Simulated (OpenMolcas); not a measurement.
# [BH3]− (SMILES [BH3-]): a chain of runs

We compute a single-point energy (ROHF/3-21G), then a single-point energy (CASSCF(3,3)/3-21G), then a single-point energy (CASPT2(3,3)/3-21G), then the energy (SC-NEVPT2(3,3)/3-21G), then the energy (MRCI(3,3)/3-21G) of [BH3]−. 

Program for the calculation: OpenMolcas 26.06.

1 further run of the same task is left out (set aside as unsound or not needed).

## (1) The molecule

[BH3]−: 4 atoms, total charge -1, spin state doublet. SMILES: `[BH3-]`. The coordinates come from a GFN2-xTB relaxation.

Bond lengths: B1–H2 1.254 Å, B1–H3 1.254 Å, B1–H4 1.254 Å. Angles: H2–B1–H3 111.5°, H2–B1–H4 111.5°, H3–B1–H4 111.5°.

## (2) A single-point energy at ROHF/3-21G (run 1)

input.xyz

```xyz
4

B      0.150430    -0.037330    -0.233800
H      0.917080     0.452560     0.628490
H     -0.279230    -1.161080     0.118390
H     -0.788270     0.745860    -0.513080
```

step1.input

```
* BH3 Hartree-Fock
&GATEWAY
BasLib=$CurrDir
Coord=input.xyz
Basis=3-21G
Group=NoSym
&SEWARD
&SCF
UHF
Charge=-1
Spin=2
Scramble=0.25
PrOrbitals=1 1
&RASSCF
FileOrb=$Project.UnaOrb
Spin=2
Nactel=1 0 0
Inactive=4
Ras2=1
OutOrbitals=Canonical
OrbListing=Nothing
```

The basis set 3-21G is read from a file made from the Basis Set Exchange's data (not shown).

On the command line:

```console
$ export MOLCAS_MEM=1860
$ pymolcas step1.input > step1.log
```

Log:

```text
--- Start Module: gateway ---
[...]
--- Stop Module: gateway /rc=_RC_ALL_IS_WELL_ ---
[...]
      Basis functions           15
[...]
--- Start Module: scf ---
[...]
       Convergence after  14 Iterations
[...]
::    Total SCF energy                                -26.1842571873
[...]
      Total spin, S                                     0.5044662261
[...]
--- Stop Module: scf /rc=_RC_ALL_IS_WELL_ ---
[...]
--- Start Module: rasscf ---
[...]
      Number of active orbitals                  1
[...]
      Spin quantum number                      0.5
[...]
      Active orbitals                            1
[...]
      Number of CSFs                             1
[...]
      Number of root(s) required                 1
[...]
      Convergence after  7 iterations
[...]
      printout of CI-coefficients larger than  0.05 for root  1
      energy=     -26.182674
      conf/sym  1     Coeff  Weight
             1  u   1.00000 1.00000
      Natural orbitals and occupation numbers for root  1
      sym 1:   1.000000
      ************************************************************************************************************************
      *                                                    Final results                                                     *
[...]
::    RASSCF root number  1 Total energy:    -26.18267390
[...]
      Total electronic charge=    9.000000
      Total            charge=   -1.000000
[...]
      Dipole Moment (debye):
      Origin of the operator (angstrom)=    0.1072   -0.0266   -0.1666
                   X= -3.8794E-02               Y=  9.6139E-03               Z=  6.3201E-02           Total=  7.4779E-02
      Center of Charge (angstrom)
[...]
--- Stop Module: rasscf /rc=_RC_ALL_IS_WELL_ ---
[...]
```

Wall time 5.4 s (1 thread of AMD EPYC 7R43 (Zen 3), shared host); peak memory 0.36 GiB.

## (3) The energy at CASSCF(3,3)/3-21G (run 2)

input.xyz is that of step 2.

step2.inp

```
* BH3 CASSCF
&GATEWAY
BASLIB
$CurrDir
COORD
input.xyz
BASIS
3-21G
GROUP
NoSym
&SEWARD
&RASSCF
FILEORB
$CurrDir/step1.RasOrb
SPIN
2
NACTEL
3 0 0
INACTIVE
3
RAS2
3
ORBLISTING
Nothing
```

The basis set 3-21G is read from a file made from the Basis Set Exchange's data (not shown).

On the command line:

```console
$ export MOLCAS_MEM=1860
$ pymolcas step2.inp > step2.log
```

Log:

```text
--- Start Module: gateway ---
[...]
--- Stop Module: gateway /rc=_RC_ALL_IS_WELL_ ---
--- Start Module: seward ---
[...]
      Basis functions           15
--- Stop Module: seward /rc=_RC_ALL_IS_WELL_ ---
[...]
--- Start Module: rasscf ---
[...]
      Number of active orbitals                  3
[...]
      Spin quantum number                      0.5
[...]
      Active orbitals                            3
[...]
      Number of CSFs                             8
[...]
      Number of root(s) required                 1
[...]
      Convergence after 17 iterations
[...]
      printout of CI-coefficients larger than  0.05 for root  1
      energy=     -26.196550
      conf/sym  111     Coeff  Weight
             1  2u0   0.99500 0.99002
             8  0u2   0.09157 0.00839
      Natural orbitals and occupation numbers for root  1
      sym 1:   1.981304   1.000166   0.018530
      ************************************************************************************************************************
      *                                                    Final results                                                     *
[...]
::    RASSCF root number  1 Total energy:    -26.19655041
[...]
      Total electronic charge=    9.000000
      Total            charge=   -1.000000
[...]
      Dipole Moment (debye):
      Origin of the operator (angstrom)=    0.1072   -0.0266   -0.1666
                   X= -1.2237E-01               Y=  8.5856E-02               Z=  1.7792E-02           Total=  1.5054E-01
      Center of Charge (angstrom)
[...]
--- Stop Module: rasscf /rc=_RC_ALL_IS_WELL_ ---
[...]
```

Wall time 5.4 s (1 thread of AMD EPYC 7R43 (Zen 3), shared host); peak memory 0.36 GiB.

## (4) The energy at CASPT2(3,3)/3-21G (run 3)

input.xyz is that of step 3.

step3.input

```
* BH3 CASPT2

&gateway
  baslib
  $CurrDir
  coord
  input.xyz
  basis
  3-21G
  group
  NoSym

&seward

&rasscf
  fileorb
  $CurrDir/step2.RasOrb
  spin
  2
  nactel
  3 0 0
  inactive
  3
  ras2
  3
  orblisting
  Nothing

&caspt2
  imaginary
  0.1
  frozen
  1
```

The basis set 3-21G is read from a file made from the Basis Set Exchange's data (not shown).

On the command line:

```console
$ export MOLCAS_MEM=1860
$ pymolcas step3.input > step3.log
```

Log:

```text
--- Start Module: gateway ---
[...]
--- Stop Module: gateway /rc=_RC_ALL_IS_WELL_ ---
[...]
      Basis functions           15
[...]
--- Start Module: rasscf ---
[...]
      Number of active orbitals                  3
[...]
      Spin quantum number                      0.5
[...]
      Active orbitals                            3
[...]
      Number of CSFs                             8
[...]
      Number of root(s) required                 1
[...]
      Convergence after  4 iterations
[...]
      printout of CI-coefficients larger than  0.05 for root  1
      energy=     -26.196550
      conf/sym  111     Coeff  Weight
             1  2u0   0.99500 0.99002
             8  0u2   0.09157 0.00839
      Natural orbitals and occupation numbers for root  1
      sym 1:   1.981305   1.000166   0.018530
      ************************************************************************************************************************
      *                                                    Final results                                                     *
[...]
::    RASSCF root number  1 Total energy:    -26.19655041
[...]
      Total electronic charge=    9.000000
      Total            charge=   -1.000000
[...]
      Dipole Moment (debye):
      Origin of the operator (angstrom)=    0.1072   -0.0266   -0.1666
                   X= -1.2240E-01               Y=  8.5846E-02               Z=  1.7780E-02           Total=  1.5056E-01
      Center of Charge (angstrom)
[...]
--- Stop Module: rasscf /rc=_RC_ALL_IS_WELL_ ---
[...]
--- Start Module: caspt2 ---
[...]
 ###    WARNING: User changed nr of frozen orbitals.                         ###
 ###############################################################################
[...]
      E2 (Variational):          -0.0509619687
      Total energy:             -26.2475123819
[...]
      Reference weight:           0.97762
[...]
::    CASPT2 Root  1     Total energy:    -26.24751238
[...]
--- Stop Module: caspt2 /rc=_RC_ALL_IS_WELL_ ---
[...]
```

It took 4.5 s on 1 thread of AMD EPYC 7R43 (Zen 3), shared host; peak memory 0.36 GiB.

## (5) A single-point energy at SC-NEVPT2(3,3)/3-21G (run 4)

input.xyz is that of step 4.

step4.input

```
&GATEWAY
  BasLib=$CurrDir
  Coord=input.xyz
  Basis=3-21G
  Group=NoSym

&SEWARD

&RASSCF
  FileOrb=$CurrDir/step2.RasOrb
  Spin=2
  Nactel=3 0 0
  Inactive=3
  Ras2=3
  OrbListing=Nothing

&CASPT2
  SC-NEVPT2
  Frozen=1
```

The basis set 3-21G is read from a file made from the Basis Set Exchange's data (not shown).

On the command line:

```console
$ export MOLCAS_MEM=1860
$ pymolcas step4.input > step4.log
```

Log:

```text
--- Start Module: gateway ---
[...]
--- Stop Module: gateway /rc=_RC_ALL_IS_WELL_ ---
[...]
      Basis functions           15
[...]
--- Start Module: rasscf ---
[...]
      Number of active orbitals                  3
[...]
      Spin quantum number                      0.5
[...]
      Active orbitals                            3
[...]
      Number of CSFs                             8
[...]
      Number of root(s) required                 1
[...]
      Convergence after  4 iterations
[...]
      printout of CI-coefficients larger than  0.05 for root  1
      energy=     -26.196550
      conf/sym  111     Coeff  Weight
             1  2u0   0.99500 0.99002
             8  0u2   0.09157 0.00839
      Natural orbitals and occupation numbers for root  1
      sym 1:   1.981305   1.000166   0.018530
      ************************************************************************************************************************
      *                                                    Final results                                                     *
[...]
::    RASSCF root number  1 Total energy:    -26.19655041
[...]
      Total electronic charge=    9.000000
      Total            charge=   -1.000000
[...]
      Dipole Moment (debye):
      Origin of the operator (angstrom)=    0.1072   -0.0266   -0.1666
                   X= -1.2240E-01               Y=  8.5846E-02               Z=  1.7780E-02           Total=  1.5056E-01
      Center of Charge (angstrom)
[...]
--- Stop Module: rasscf /rc=_RC_ALL_IS_WELL_ ---
[...]
--- Start Module: caspt2 ---
[...]
 ###    WARNING: User changed nr of frozen orbitals.                         ###
 ###############################################################################
[...]
      E2 (Variational):          -0.0500958803
[...]
      E2 (Variational):          -0.0498294730
      Total energy:             -26.2463798862
[...]
      Reference weight:           0.97852
[...]
::    SC-NEVPT2 Root  1     Total energy:    -26.24637989
[...]
--- Stop Module: caspt2 /rc=_RC_ALL_IS_WELL_ ---
[...]
```

Run time: 4.5 s. Hardware: 1 thread of AMD EPYC 7R43 (Zen 3), shared host; peak memory 0.36 GiB.

## (6) A single-point energy at MRCI(3,3)/3-21G (run 5)

input.xyz is that of step 5.

step5.inp

```
* BH3 MRCI
&GATEWAY
BasLib=$CurrDir
Coord=input.xyz
Basis=3-21G
Group=NoSym
&SEWARD
&RASSCF
FileOrb=$CurrDir/step2.RasOrb
Spin=2
Nactel=3 0 0
Inactive=3
Ras2=3
OrbListing=Nothing
&MOTRA
LumOrb
Frozen=1
&GUGA
Electrons=7
Spin=2
Inactive=2
Active=3
CIAll=1
&MRCI
SDCI
```

The basis set 3-21G is read from a file made from the Basis Set Exchange's data (not shown).

On the command line:

```console
$ export MOLCAS_MEM=1860
$ pymolcas step5.inp > step5.log
```

Log:

```text
--- Start Module: gateway ---
[...]
--- Stop Module: gateway /rc=_RC_ALL_IS_WELL_ ---
[...]
      Basis functions           15
[...]
      Number of active orbitals                  3
[...]
      Spin quantum number                      0.5
[...]
      Active orbitals                            3
[...]
      Number of CSFs                             8
[...]
      Number of root(s) required                 1
[...]
      Convergence after  4 iterations
[...]
      printout of CI-coefficients larger than  0.05 for root  1
      energy=     -26.196550
      conf/sym  111     Coeff  Weight
             1  2u0   0.99500 0.99002
             8  0u2   0.09157 0.00839
      Natural orbitals and occupation numbers for root  1
      sym 1:   1.981305   1.000166   0.018530
      ************************************************************************************************************************
      *                                                    Final results                                                     *
[...]
::    RASSCF root number  1 Total energy:    -26.19655041
[...]
      Dipole Moment (debye):
      Origin of the operator (angstrom)=    0.1072   -0.0266   -0.1666
                   X= -1.2240E-01               Y=  8.5846E-02               Z=  1.7780E-02           Total=  1.5056E-01
      Center of Charge (angstrom)
[...]
      *** WARNING: Default frozen orbitals is overwritten by user input.
      *** Default values:   1
[...]
--- Start Module: guga ---
[...]
--- Stop Module: guga /rc=_RC_ALL_IS_WELL_ ---
--- Start Module: mrci ---
[...]
       (But an ACPF correction will be computed)
       USE THE DEFAULT ACPF G-VALUE GFAC=  0.28571428571428570
[...]
                      CI ENERGY:   -26.26138001
[...]
                ACPF CORRECTION:    -0.00186817
[...]
      Total electronic charge=    9.000000
      Total            charge=   -1.000000
[...]
     ACPF CORRECTION:     -0.00186817
[...]
  CI State   1     Total energy:    -26.26138001     QDav:     -0.00264594     QACPF:     -0.00186817
[...]
--- Stop Module: mrci /rc=_RC_ALL_IS_WELL_ ---
[...]
```

Run time: 4.5 s. Hardware: 1 thread of AMD EPYC 7R43 (Zen 3), shared host; peak memory 0.37 GiB.

## (7) Summary of results

| quantity | value |
| --- | --- |
| run 1, ROHF/3-21G: total energy | -26.18267 Eh |
| run 2, CASSCF(3,3)/3-21G | no result (a known fault or a wrong state: its values are left out) |
| run 3, CASPT2(3,3)/3-21G | no result (a known fault or a wrong state: its values are left out) |
| run 4, SC-NEVPT2(3,3)/3-21G | no result (a known fault or a wrong state: its values are left out) |
| run 5, MRCI(3,3)/3-21G | no result (a known fault or a wrong state: its values are left out) |

In words: 4 of the 5 runs ended normally but are set aside, since settings or state are in doubt.
